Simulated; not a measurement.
# CH6B radical: a reaction over two bond lengths

A grid of calculations on CH6B, spin multiplicity 2, to see where the energy is lowest and how it rises around there.

The runs use an electronic-structure code; UKS PBE0-D4/def2-SVP.

## (1) Reference run: CH₆B radical, relaxed

Input file input.yaml:

```yaml
crystal:
  periodic: [false, false, false]
  atoms:
    - { symbol: H, position_ang: [0.267422, 0.223857, -1.059478] }
    - { symbol: B, position_ang: [0.95681, 0.10707, 0.285112] }
    - { symbol: C, position_ang: [-0.701737, -0.095466, -0.110175] }
    - { symbol: H, position_ang: [1.256648, 1.198626, 0.714525] }
    - { symbol: H, position_ang: [1.600567, -0.915949, 0.354602] }
    - { symbol: H, position_ang: [-1.068853, -0.330225, 0.934659] }
    - { symbol: H, position_ang: [-1.299511, 0.788682, -0.41128] }
    - { symbol: H, position_ang: [-1.011346, -0.976596, -0.707865] }
magnetization:
  spin_polarized: true
  initial_magnetization: 1
basis:
  gaussian: { orbitals: def2-SVP }
hamiltonian:
  xc: pbe0
  dispersion: d4
output:
  forces: true
relax:
  f_tol: 0.02
  max_steps: 120
  constraints: [{ distance: [0, 2] }, { distance: [0, 1] }]
  escape_saddle: false
```

Launch:

```console
$ dft run input.yaml --threads 1 --pin off --max-ram 2560MiB --backend cpu --events-out ev --progress --plain --runs-dir out
```

Output:

```text
Warning: RAYON_NUM_THREADS=1 ignored (pool sized by the plan → 1); use --threads N
The last accepted step is kept in <dir> (removed where the run ends without a failure and the disk answers)
Engine: dft, aarch64-unknown-linux-gnu
Functional definition: PBE0
  parameter a = 0.25
  parameter kappa = 0.804
  parameter beta = 0.06672455060314922
  exchange = (1 - a)*pbe_x(kappa = kappa, mu = beta*pi^2/3) + a*exact_x
  correlation = pbe_c(beta = beta)
658 factors; integrals over basis functions are off by at most 3.5e-4 eV
mean field evaluation 1: about -1800.8347 eV, gradient 2.4e1 eV
mean field evaluation 2: about -1800.5388 eV, gradient 2.5e1 eV
mean field evaluation 4: about -1803.9824 eV, gradient 6.5e-1 eV
mean field evaluation 8: about -1804.0043 eV, gradient 1.5e-2 eV
mean field -1804.00426059 eV, -66.2959337787 hartree, gradient 6.6e-5 eV, S^2 0.753721; 0 other end points of the search recorded, 0 dependent functions left out
the calculation of the forces begins
reference -1804.00428489 eV, -66.2959346717 hartree; 9, 8 occupied and 49, 50 virtual orbitals, 658 factors
relax step   1: F+E_penalty+E_count = -1804.06658920 eV  Δ(F+E_penalty+E_count) = +0.000e0 eV  max|allowed force component| = 2.377e-1 eV/Å  Δτ_max = 0.0000 Å  (25 SCF iters, accepted)
  distance H 0 - C 2 held at 1.393705 Å   reaction = -1.0068e0 eV/Å
  distance H 0 - B 1 held at 1.515525 Å   reaction = +2.1632e0 eV/Å
these checks for a lower state are left out or cut short: starts, cluster_reference, orbital_swaps, neighbouring_geometries, increment
658 factors; integrals over basis functions are off by at most 3.4e-4 eV
mean field evaluation 16: about -1803.9902 eV, gradient 3.4e-1 eV
mean field -1804.00932966 eV, -66.2961200635 hartree, gradient 1.5e-5 eV, S^2 0.753655; 0 other end points of the search recorded, 0 dependent functions left out
the calculation of the forces begins
reference -1804.00935397 eV, -66.2961209569 hartree; 9, 8 occupied and 49, 50 virtual orbitals, 658 factors
relax step   2: F+E_penalty+E_count = -1804.07170421 eV  Δ(F+E_penalty+E_count) = -5.115e-3 eV  max|allowed force component| = 7.942e-2 eV/Å  Δτ_max = 0.0094 Å  (25 SCF iters, accepted)
  distance H 0 - C 2 held at 1.393705 Å   reaction = -9.6725e-1 eV/Å
  distance H 0 - B 1 held at 1.515525 Å   reaction = +2.1879e0 eV/Å
these checks for a lower state are left out or cut short: starts, cluster_reference, orbital_swaps, neighbouring_geometries, increment
658 factors; integrals over basis functions are off by at most 3.4e-4 eV
mean field -1804.00979181 eV, -66.2961370473 hartree, gradient 2.5e-5 eV, S^2 0.753633; 0 other end points of the search recorded, 0 dependent functions left out
the calculation of the forces begins
reference -1804.00981612 eV, -66.2961379406 hartree; 9, 8 occupied and 49, 50 virtual orbitals, 658 factors
relax step   3: F+E_penalty+E_count = -1804.07218305 eV  Δ(F+E_penalty+E_count) = -4.788e-4 eV  max|allowed force component| = 9.190e-3 eV/Å  Δτ_max = 0.0041 Å  (24 SCF iters, accepted)
  distance H 0 - C 2 held at 1.393705 Å   reaction = -9.4723e-1 eV/Å
  distance H 0 - B 1 held at 1.515525 Å   reaction = +2.1933e0 eV/Å
658 factors; integrals over basis functions are off by at most 3.4e-4 eV
mean field evaluation 32: about -1803.9722 eV, gradient 1.7e0 eV
mean field -1804.00979181 eV, -66.2961370473 hartree, gradient 2.5e-5 eV, S^2 0.753633; 1 other end points of the search recorded, 0 dependent functions left out
the calculation of the forces begins
reference -1804.00981612 eV, -66.2961379406 hartree; 9, 8 occupied and 49, 50 virtual orbitals, 658 factors
Total energy: -1804.07220736 eV, -66.2984307763 hartree
Atom 0 at     0.264506     0.223858    -1.063022 Å, force     1.647488     0.047837     1.292552 eV/Å
Atom 1 at     0.950644     0.106461     0.283176 Å, force    -1.000945     0.169660    -1.952134 eV/Å
Atom 2 at    -0.699994    -0.095404    -0.108966 Å, force    -0.646334    -0.215691     0.651660 eV/Å
Atom 3 at     1.248717     1.189884     0.713611 Å, force     0.001745     0.001349     0.003273 eV/Å
Atom 4 at     1.590070    -0.910205     0.356913 Å, force     0.002136    -0.001720     0.002769 eV/Å
Atom 5 at    -1.057088    -0.327928     0.929403 Å, force    -0.002337    -0.001285     0.003303 eV/Å
Atom 6 at    -1.291382     0.783351    -0.407963 Å, force    -0.000992     0.002154    -0.000246 eV/Å
Atom 7 at    -1.005473    -0.970019    -0.703052 Å, force    -0.000761    -0.002304    -0.001176 eV/Å
Dipole moment:    -0.421078    -0.051936    -0.096644 e Å
```

It took 6.3 s on 1 thread of Arm Neoverse V2, shared host; peak memory 0.12 GiB.

Relaxation path:

```
step  energy from step 1 (eV)  largest force component (eV/Å)
   1                   0.0000                          0.2377
   2                  -0.0051                          0.0794
   3                  -0.0056                          0.0092
```

Close pairs (by a distance rule), those that changed most:

```
 bond  before (Å)  after (Å)  change (Å)
C3–H6       1.132      1.122      -0.010
B2–C3       1.717      1.709      -0.008
C3–H7       1.109      1.101      -0.008
C3–H8       1.109      1.101      -0.008
B2–H5       1.211      1.203      -0.007
B2–H4       1.211      1.203      -0.007
```

## (2) The grid

The axes are (1) distance H1–C3 (bond that forms): 13 values from 0.963 to 2.163 Å; (2) distance H1–B2 (bond that breaks): 13 values from 1.035 to 2.235 Å.

Relaxed at each point: all other coordinates. Energies count from a guessed transition structure relaxed with its forming and breaking bonds held. Points are written as (first, second).

Below, 3 of the grid's runs; all are launched alike.

## (3) The run at (1.091 Å, 1.990 Å)

Input file input.yaml:

```yaml
crystal:
  periodic: [false, false, false]
  atoms:
    - { symbol: H, position_ang: [0.127846, 0.248974, -1.348696] }
    - { symbol: B, position_ang: [0.67335, 0.016249, 0.550874] }
    - { symbol: C, position_ang: [-0.579069, -6.9e-05, -0.555898] }
    - { symbol: H, position_ang: [1.102493, 1.115701, 0.815569] }
    - { symbol: H, position_ang: [1.433581, -0.921131, 0.470948] }
    - { symbol: H, position_ang: [-0.368454, -0.269019, 1.236023] }
    - { symbol: H, position_ang: [-1.337352, 0.781183, -0.436056] }
    - { symbol: H, position_ang: [-1.052394, -0.971886, -0.732663] }
magnetization:
  spin_polarized: true
  initial_magnetization: 1
basis:
  gaussian: { orbitals: def2-SVP }
hamiltonian:
  xc: pbe0
  dispersion: d4
output:
  forces: true
relax:
  f_tol: 0.02
  max_steps: 50
  escape_saddle: false
  constraints: [{ distance: [0, 2] }, { distance: [0, 1] }]
```

Launch:

```console
$ dft run input.yaml --threads 1 --pin off --max-ram 2560MiB --backend cpu --events-out ev --progress --plain --runs-dir out
```

Output:

```text
Warning: RAYON_NUM_THREADS=1 ignored (pool sized by the plan → 1); use --threads N
[... 8 set-up lines as earlier in the session ...]
656 factors; integrals over basis functions are off by at most 3.2e-4 eV
mean field evaluation 1: about -1801.2099 eV, gradient 2.4e1 eV
mean field evaluation 2: about -1800.8365 eV, gradient 2.6e1 eV
mean field evaluation 4: about -1804.4695 eV, gradient 7.5e-1 eV
mean field evaluation 8: about -1804.4911 eV, gradient 1.2e-2 eV
mean field evaluation 16: about -1804.4911 eV, gradient 5.8e-5 eV
mean field -1804.49109797 eV, -66.3138247223 hartree, gradient 5.8e-5 eV, S^2 0.753407; 0 other end points of the search recorded, 0 dependent functions left out
the calculation of the forces begins
reference -1804.49112230 eV, -66.3138256166 hartree; 9, 8 occupied and 49, 50 virtual orbitals, 656 factors
relax step   1: F+E_penalty+E_count = -1804.55297130 eV  Δ(F+E_penalty+E_count) = +0.000e0 eV  max|allowed force component| = 3.728e-1 eV/Å  Δτ_max = 0.0000 Å  (27 SCF iters, accepted)
  distance H 0 - C 2 held at 1.090999 Å   reaction = -8.2324e-1 eV/Å
  distance H 0 - B 1 held at 1.990000 Å   reaction = -7.4685e-2 eV/Å
these checks for a lower state are left out or cut short: starts, cluster_reference, orbital_swaps, neighbouring_geometries, increment
656 factors; integrals over basis functions are off by at most 3.7e-4 eV
mean field -1804.49924221 eV, -66.3141240175 hartree, gradient 1.3e-5 eV, S^2 0.753333; 0 other end points of the search recorded, 0 dependent functions left out
the calculation of the forces begins
reference -1804.49926657 eV, -66.3141249131 hartree; 9, 8 occupied and 49, 50 virtual orbitals, 656 factors
relax step   2: F+E_penalty+E_count = -1804.56112508 eV  Δ(F+E_penalty+E_count) = -8.154e-3 eV  max|allowed force component| = 1.162e-1 eV/Å  Δτ_max = 0.0218 Å  (32 SCF iters, accepted)
  distance H 0 - C 2 held at 1.090999 Å   reaction = -6.8341e-1 eV/Å
  distance H 0 - B 1 held at 1.990000 Å   reaction = -1.3526e-1 eV/Å
these checks for a lower state are left out or cut short: starts, cluster_reference, orbital_swaps, neighbouring_geometries, increment
656 factors; integrals over basis functions are off by at most 4.0e-4 eV
mean field evaluation 32: about -1804.5005 eV, gradient 1.9e-5 eV
mean field -1804.50047043 eV, -66.3141691538 hartree, gradient 1.9e-5 eV, S^2 0.753283; 0 other end points of the search recorded, 0 dependent functions left out
the calculation of the forces begins
reference -1804.50049478 eV, -66.3141700488 hartree; 9, 8 occupied and 49, 50 virtual orbitals, 656 factors
relax step   3: F+E_penalty+E_count = -1804.56237973 eV  Δ(F+E_penalty+E_count) = -1.255e-3 eV  max|allowed force component| = 4.565e-2 eV/Å  Δτ_max = 0.0120 Å  (26 SCF iters, accepted)
  distance H 0 - C 2 held at 1.090999 Å   reaction = -6.3710e-1 eV/Å
  distance H 0 - B 1 held at 1.990000 Å   reaction = -1.2571e-1 eV/Å
these checks for a lower state are left out or cut short: starts, cluster_reference, orbital_swaps, neighbouring_geometries, increment
656 factors; integrals over basis functions are off by at most 4.1e-4 eV
mean field -1804.50075285 eV, -66.3141795326 hartree, gradient 1.5e-5 eV, S^2 0.753260; 0 other end points of the search recorded, 0 dependent functions left out
the calculation of the forces begins
reference -1804.50077719 eV, -66.3141804270 hartree; 9, 8 occupied and 49, 50 virtual orbitals, 656 factors
relax step   4: F+E_penalty+E_count = -1804.56261267 eV  Δ(F+E_penalty+E_count) = -2.329e-4 eV  max|allowed force component| = 5.632e-2 eV/Å  Δτ_max = 0.0079 Å  (26 SCF iters, accepted)
  distance H 0 - C 2 held at 1.090999 Å   reaction = -6.2414e-1 eV/Å
  distance H 0 - B 1 held at 1.990000 Å   reaction = -1.0505e-1 eV/Å
these checks for a lower state are left out or cut short: starts, cluster_reference, orbital_swaps, neighbouring_geometries, increment
656 factors; integrals over basis functions are off by at most 4.0e-4 eV
mean field -1804.50081709 eV, -66.3141818933 hartree, gradient 9.0e-5 eV, S^2 0.753277; 0 other end points of the search recorded, 0 dependent functions left out
the calculation of the forces begins
reference -1804.50084143 eV, -66.3141827878 hartree; 9, 8 occupied and 49, 50 virtual orbitals, 656 factors
relax step   5: F+E_penalty+E_count = -1804.56269216 eV  Δ(F+E_penalty+E_count) = -7.949e-5 eV  max|allowed force component| = 5.032e-3 eV/Å  Δτ_max = 0.0035 Å  (22 SCF iters, accepted)
  distance H 0 - C 2 held at 1.090999 Å   reaction = -6.2785e-1 eV/Å
  distance H 0 - B 1 held at 1.990000 Å   reaction = -1.0097e-1 eV/Å
656 factors; integrals over basis functions are off by at most 4.0e-4 eV
mean field -1804.50081709 eV, -66.3141818933 hartree, gradient 9.0e-5 eV, S^2 0.753277; 1 other end points of the search recorded, 0 dependent functions left out
the calculation of the forces begins
reference -1804.50084143 eV, -66.3141827878 hartree; 9, 8 occupied and 49, 50 virtual orbitals, 656 factors
Total energy: -1804.56271650 eV, -66.3164566549 hartree
Atom 0 at     0.116817     0.245241    -1.337220 Å, force     0.382914     0.155185    -0.549327 eV/Å
Atom 1 at     0.689884     0.018253     0.554914 Å, force     0.026986    -0.012192     0.097985 eV/Å
Atom 2 at    -0.594470    -0.003849    -0.548357 Å, force    -0.408473    -0.143043     0.453004 eV/Å
Atom 3 at     1.113188     1.118771     0.822967 Å, force     0.004341    -0.003321    -0.002244 eV/Å
Atom 4 at     1.445071    -0.922959     0.477518 Å, force     0.002983     0.005032    -0.000831 eV/Å
Atom 5 at    -0.379942    -0.264979     1.201116 Å, force    -0.004315    -0.000825     0.000730 eV/Å
Atom 6 at    -1.339273     0.790650    -0.435532 Å, force    -0.002467     0.001112     0.000601 eV/Å
Atom 7 at    -1.051272    -0.981126    -0.735305 Å, force    -0.001970    -0.001949     0.000083 eV/Å
Dipole moment:    -0.339611    -0.015201    -0.236426 e Å
```

It took 9.6 s on 1 thread of Arm Neoverse V2, shared host; peak memory 0.12 GiB.

That is −47 kJ/mol from the zero.

## (4) Grid point (1.801 Å, 2.111 Å)

Input file input.yaml:

```yaml
crystal:
  periodic: [false, false, false]
  atoms:
    - { symbol: H, position_ang: [0.241335, 0.303307, -1.560977] }
    - { symbol: B, position_ang: [0.842374, 0.061149, 0.448111] }
    - { symbol: C, position_ang: [-0.64542, -0.097238, -0.045447] }
    - { symbol: H, position_ang: [1.243207, 1.153459, 0.776345] }
    - { symbol: H, position_ang: [1.576877, -0.898898, 0.42911] }
    - { symbol: H, position_ang: [-1.11042, -0.342061, 0.95473] }
    - { symbol: H, position_ang: [-1.217025, 0.78999, -0.352029] }
    - { symbol: H, position_ang: [-0.930927, -0.96971, -0.649743] }
magnetization:
  spin_polarized: true
  initial_magnetization: 1
basis:
  gaussian: { orbitals: def2-SVP }
hamiltonian:
  xc: pbe0
  dispersion: d4
output:
  forces: true
relax:
  f_tol: 0.02
  max_steps: 50
  escape_saddle: false
  constraints: [{ distance: [0, 2] }, { distance: [0, 1] }]
```

Launch:

```console
$ dft run input.yaml --threads 1 --pin off --max-ram 2560MiB --backend cpu --events-out ev --progress --plain --runs-dir out
```

Output:

```text
Warning: RAYON_NUM_THREADS=1 ignored (pool sized by the plan → 1); use --threads N
[... 8 set-up lines as earlier in the session ...]
659 factors; integrals over basis functions are off by at most 3.6e-4 eV
mean field evaluation 1: about -1799.1323 eV, gradient 2.7e1 eV
mean field evaluation 2: about -1798.1421 eV, gradient 3.0e1 eV
mean field evaluation 4: about -1803.5524 eV, gradient 6.8e-1 eV
mean field evaluation 8: about -1803.5802 eV, gradient 2.0e-2 eV
mean field evaluation 16: about -1803.5802 eV, gradient 2.4e-5 eV
mean field -1803.58023487 eV, -66.2803511210 hartree, gradient 2.4e-5 eV, S^2 0.755190; 0 other end points of the search recorded, 0 dependent functions left out
the calculation of the forces begins
reference -1803.58026016 eV, -66.2803520502 hartree; 9, 8 occupied and 49, 50 virtual orbitals, 659 factors
relax step   1: F+E_penalty+E_count = -1803.65067879 eV  Δ(F+E_penalty+E_count) = +0.000e0 eV  max|allowed force component| = 3.333e-1 eV/Å  Δτ_max = 0.0000 Å  (26 SCF iters, accepted)
  distance H 0 - C 2 held at 1.801000 Å   reaction = -1.4296e0 eV/Å
  distance H 0 - B 1 held at 2.111000 Å   reaction = +1.0960e0 eV/Å
these checks for a lower state are left out or cut short: starts, cluster_reference, orbital_swaps, neighbouring_geometries, increment
659 factors; integrals over basis functions are off by at most 3.1e-4 eV
mean field -1803.54074082 eV, -66.2788997412 hartree, gradient 2.3e-5 eV, S^2 0.755326; 0 other end points of the search recorded, 0 dependent functions left out
the calculation of the forces begins
reference -1803.54076641 eV, -66.2789006817 hartree; 9, 8 occupied and 49, 50 virtual orbitals, 659 factors
relax step   2: F+E_penalty+E_count = -1803.61100949 eV  Δ(F+E_penalty+E_count) = +3.967e-2 eV  max|allowed force component| = 6.183e-1 eV/Å  Δτ_max = 0.1108 Å  (27 SCF iters, rejected (line search))
  distance H 0 - C 2 held at 1.801000 Å   reaction = -8.9626e-1 eV/Å
  distance H 0 - B 1 held at 2.111000 Å   reaction = -2.0910e-2 eV/Å
these checks for a lower state are left out or cut short: starts, cluster_reference, orbital_swaps, neighbouring_geometries, increment
659 factors; integrals over basis functions are off by at most 3.3e-4 eV
mean field -1803.60764249 eV, -66.2813583324 hartree, gradient 1.0e-5 eV, S^2 0.755105; 0 other end points of the search recorded, 0 dependent functions left out
the calculation of the forces begins
reference -1803.60766793 eV, -66.2813592671 hartree; 9, 8 occupied and 49, 50 virtual orbitals, 659 factors
relax step   3: F+E_penalty+E_count = -1803.67801624 eV  Δ(F+E_penalty+E_count) = -2.734e-2 eV  max|allowed force component| = 1.090e-1 eV/Å  Δτ_max = 0.0535 Å  (29 SCF iters, accepted)
  distance H 0 - C 2 held at 1.801000 Å   reaction = -1.1912e0 eV/Å
  distance H 0 - B 1 held at 2.111000 Å   reaction = +5.7479e-1 eV/Å
these checks for a lower state are left out or cut short: starts, cluster_reference, orbital_swaps, neighbouring_geometries, increment
659 factors; integrals over basis functions are off by at most 3.3e-4 eV
mean field evaluation 32: about -1803.5899 eV, gradient 3.3e-1 eV
mean field -1803.60888494 eV, -66.2814039916 hartree, gradient 1.9e-5 eV, S^2 0.755004; 0 other end points of the search recorded, 0 dependent functions left out
the calculation of the forces begins
reference -1803.60891034 eV, -66.2814049249 hartree; 9, 8 occupied and 49, 50 virtual orbitals, 659 factors
relax step   4: F+E_penalty+E_count = -1803.67929635 eV  Δ(F+E_penalty+E_count) = -1.280e-3 eV  max|allowed force component| = 4.502e-2 eV/Å  Δτ_max = 0.0117 Å  (25 SCF iters, accepted)
  distance H 0 - C 2 held at 1.801000 Å   reaction = -1.2200e0 eV/Å
  distance H 0 - B 1 held at 2.111000 Å   reaction = +6.1814e-1 eV/Å
these checks for a lower state are left out or cut short: starts, cluster_reference, orbital_swaps, neighbouring_geometries, increment
659 factors; integrals over basis functions are off by at most 3.2e-4 eV
mean field -1803.60919524 eV, -66.2814153949 hartree, gradient 7.0e-6 eV, S^2 0.754997; 0 other end points of the search recorded, 0 dependent functions left out
the calculation of the forces begins
reference -1803.60922064 eV, -66.2814163282 hartree; 9, 8 occupied and 49, 50 virtual orbitals, 659 factors
relax step   5: F+E_penalty+E_count = -1803.67959774 eV  Δ(F+E_penalty+E_count) = -3.014e-4 eV  max|allowed force component| = 9.571e-3 eV/Å  Δτ_max = 0.0049 Å  (23 SCF iters, accepted)
  distance H 0 - C 2 held at 1.801000 Å   reaction = -1.2107e0 eV/Å
  distance H 0 - B 1 held at 2.111000 Å   reaction = +6.1699e-1 eV/Å
659 factors; integrals over basis functions are off by at most 3.2e-4 eV
mean field -1803.60919524 eV, -66.2814153949 hartree, gradient 7.0e-6 eV, S^2 0.754997; 1 other end points of the search recorded, 0 dependent functions left out
the calculation of the forces begins
reference -1803.60922064 eV, -66.2814163282 hartree; 9, 8 occupied and 49, 50 virtual orbitals, 659 factors
Total energy: -1803.67962314 eV, -66.2840035723 hartree
Atom 0 at     0.195234     0.299810    -1.585719 Å, force     0.753118     0.199129    -0.452702 eV/Å
Atom 1 at     0.845675     0.068297     0.409188 Å, force    -0.194705     0.066886    -0.581670 eV/Å
Atom 2 at    -0.646255    -0.097620    -0.043789 Å, force    -0.575272    -0.268291     1.033452 eV/Å
Atom 3 at     1.242638     1.138184     0.807717 Å, force     0.004022     0.008831     0.002432 eV/Å
Atom 4 at     1.573260    -0.895396     0.463619 Å, force     0.006769    -0.007597    -0.000345 eV/Å
Atom 5 at    -1.104554    -0.342443     0.962215 Å, force     0.000684     0.000322    -0.001199 eV/Å
Atom 6 at    -1.196974     0.800008    -0.356677 Å, force     0.003293    -0.002442    -0.000593 eV/Å
Atom 7 at    -0.909023    -0.970842    -0.656454 Å, force     0.002091     0.003161     0.000625 eV/Å
Dipole moment:    -0.210499    -0.044859     0.062825 e Å
```

It took 9.8 s on 1 thread of Arm Neoverse V2, shared host; peak memory 0.12 GiB.

The steps of the relaxation: (the energy doesn't fall at every step)

```
step  energy from step 1 (eV)  largest force component (eV/Å)
   1                   0.0000                          0.3333
   2                   0.0397                          0.6183
   3                  -0.0273                          0.1090
   4                  -0.0286                          0.0450
   5                  -0.0289                          0.0096
```

Close pairs (by a distance rule), those that changed most:

```
 bond  before (Å)  after (Å)  change (Å)
B2–C3       1.576      1.568      -0.008
C3–H6       1.130      1.132      +0.002
C3–H8       1.099      1.099      -0.000
C3–H7       1.099      1.099      -0.000
B2–H5       1.209      1.209      -0.000
B2–H4       1.209      1.209      -0.000
```

Energy on the map's scale: 38 kJ/mol.

(Continued in part 2 of 2.)
